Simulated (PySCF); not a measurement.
Match the calculated data to a structure.

All candidates are C5H8O.

- XPS: C1s 290.6, C1s 290.7 (×2), C1s 291.9 (×2), O1s 538.1 eV [ΔSCF SCAN, pcX-2 on the ionised atom, pcseg-1 elsewhere, spin-free X2C]
- Polarisability: 58.6 au [B3LYP/def2-SVPD]
- NMR, other nuclei: isotropic shieldings of nuclei other than C and H, by class: 293 (1 O) ppm [GIAO KT3/pcSseg-2]
- Triplet: lowest triplet excitation (Tamm–Dancoff): 6.93 eV [TDA B3LYP/def2-SVPD]
- Rotational structure: rotational constants A, B, C: 5.768, 4.596, 3.275 GHz [PBE0-D3(BJ)/def2-SVP]
- 1H NMR: chemical shifts (computed TMS as zero) by class: 3.14 (2 H), 1.94 (2 H), 1.46 (1 H), 1.40 (2 H), 1.39 (1 H) ppm [GIAO KT3/pcSseg-2]
- 13C NMR: chemical shifts (computed TMS as zero) by class: 56.0 (2 C), 31.6 (2 C), 22.8 (1 C) ppm [GIAO KT3/pcSseg-2]
- UV, strongest line: among the 10 lowest singlet transitions: S3 at 7.64 eV (162 nm, f = 0.057) [TDDFT B3LYP/def2-SVPD]

The electronic properties come from PySCF, for the isolated species, density fitting. Levels stand in brackets. The structure is a single PBE0-D3(BJ)/def2-SVP conformer in the gas phase; no vibrational or solvent corrections. NMR classes are plain means over equivalent atoms (diastereotopic ones count apart unless rotation or inversion swaps them), as if these changed places fast.

Task: Which candidate is it?
A. `C1C[C@@H]2O[C@@H]2C1`
B. `CC(=O)C1CC1`
C. `C=C(C=O)CC`
D. `C/C=C/C(C)=O`

Result: A. It is `C1C[C@@H]2O[C@@H]2C1`. Numbering: `[CH2:1]1[CH2:2][C@@H:3]2[O:4][C@@H:5]2[CH2:6]1`. Its formula, C5H8O, gives 2 degrees of unsaturation: 2 rings and 0 π bonds in the structure found. 5 carbons fall into 3 classes; from least to most shielded: ring sp3 carbon bound to oxygen [C3/C5] (56.0 ppm, 2 C), ring CH2 carbon [C2/C6] (31.6 ppm, 2 C), ring CH2 carbon [C1] (22.8 ppm). Hydrogen classes from least to most shielded: 2 H on 2 like atoms (sp3 carbon bound to oxygen), C3/C5 (3.14 ppm), 2 H on 2 ring CH2 carbons, C2/C6 (1.94 ppm), 1 H on a ring CH2 carbon, C1 (1.46 ppm), 2 H on 2 ring CH2 carbons, C2/C6 (1.40 ppm), 1 H on a ring CH2 carbon, C1 (1.39 ppm). The other shieldings belong to: 293 ppm, epoxide oxygen [O4]. The core levels belong to: C1s 290.6 eV, ring CH2 carbon [C1]; C1s 290.7 eV, ring CH2 carbon [C2/C6]; C1s 291.9 eV, sp3 carbon bound to oxygen [C3/C5]; O1s 538.1 eV, epoxide oxygen [O4]. The optimised geometry has point group Cs and is an asymmetric top.

The others, at the same levels:
- `C=C(C=O)CC` fails: its computed core binding energies are C1s 290.6, C1s 290.8, C1s 290.9, C1s 291.1, C1s 293.2, O1s 537.7 eV, rotational constant A is 4.080 GHz (against 5.768 GHz) and smallest rotational constant is 2.111 GHz (against 3.275 GHz).
- `CC(=O)C1CC1` fails: its computed core binding energies are C1s 290.9 (×2), C1s 290.9, C1s 291.0, C1s 293.1, O1s 537.2 eV, lowest triplet excitation (Tamm–Dancoff) is 4.02 eV (against 6.93 eV) and strongest line among the 10 lowest singlet transitions is S3 at 6.90 eV (180 nm, f = 0.148) (against S3 at 7.64 eV).
- `C/C=C/C(C)=O` fails: its computed core binding energies are C1s 290.5, C1s 290.9, C1s 291.0, C1s 291.3, C1s 293.0, O1s 537.0 eV, rotational constant A is 8.408 GHz (against 5.768 GHz) and smallest rotational constant is 1.591 GHz (against 3.275 GHz).

Each candidate is one conformer, not necessarily the lowest. The conformers computed, where there is a choice (atom-mapped SMILES and torsion angles):
- `[CH2:1]=[C:2]([CH:3]=[O:4])[CH2:5][CH3:6]`: C1–C2–C3–O4 -179°, C1–C2–C5–C6 -107°
- `[CH3:1][C:2](=[O:3])[CH:4]1[CH2:5][CH2:6]1`: C1–C2–C4–C5 -150°
- `[CH3:1]/[CH:2]=[CH:3]/[C:4]([CH3:5])=[O:6]`: C2–C3–C4–C5 0°

The conformers of `C1C[C@@H]2O[C@@H]2C1` aren't listed.

Cost: 10 timed runs behind this (inputs of 14 atoms) needed 25 to 78 s of wall time each (median 50 s), on one thread of various Arm Neoverse and Intel Xeon processors. Of these: PBE0-D3(BJ)/def2-SVP geometry optimisation (3 runs), 47 to 68 s each; TDDFT B3LYP/def2-SVPD (2 runs), 31 to 78 s each; KT3/pcSseg-2 NMR shielding, 69 s. This isn't a like-for-like benchmark. The hosts were shared with other jobs, which can slow a run.
